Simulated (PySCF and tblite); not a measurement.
Values are calculated unless marked as measured or tabulated.
C₃H₄O₂, numbered as in [CH2:1]=[CH:2][C:3](=[O:4])[OH:5].

Level: PBE0-D3(BJ)/def2-TZVP (IEF-PCM, chloroform)//PBE0-D3(BJ)/def2-SVP, thermal terms from GFN2-xTB, symmetry numbers and mirror pairs counted. Conformers within 3 kcal/mol (GFN2-xTB free energy) were kept, 4 at most. GIAO shieldings: PBE0/pcSseg-1 (IEF-PCM, chloroform). Shifts are against TMS (¹H), TMS (¹³C) at the same level. Programs: PySCF with density fitting and tblite.

Torsions listed: C1–C2–C3–O5, O4–C3–O5–H5.

| conformer | shape | symmetry | E(GFN2, own minimum) kcal/mol | E(DFT) kcal/mol |
| --- | --- | --- | --- | --- |
| 1 | 180°, 0° | Cs | 0.00 | 0.00 |
| 2 | 0°, 0° | Cs | 0.63 | 0.26 |

Problem. How much do the weights at 298.15 K and the averaged shift of H2 depend on how the conformers are weighted?

Solution. 
| weighting | 1 (%) | 2 (%) | δ (ppm) | rms dipole (D) |
| --- | --- | --- | --- | --- |
| DFT energy with thermal terms, symmetry and mirror images (full scheme) | 61 | 39 | 6.28 | 2.21 |
| DFT energy with symmetry and mirror images | 61 | 39 | 6.28 | 2.21 |
| bare DFT energy | 61 | 39 | 6.28 | 2.21 |
| GFN2-xTB energy with symmetry and mirror images | 74 | 26 | 6.32 | 2.10 |
| GFN2-xTB free energy | 75 | 25 | 6.32 | 2.10 |
| leading conformer alone | 100 | 0 | 6.39 | 1.88 |
| equal weights | 50 | 50 | 6.25 | 2.30 |

The largest departure from the full scheme, 0.11 ppm, comes with: leading conformer alone.

The run behind this (9 atoms in its input) took 86 s of wall time on one thread of Arm Neoverse V2. The host was shared with other jobs, which can slow a run.
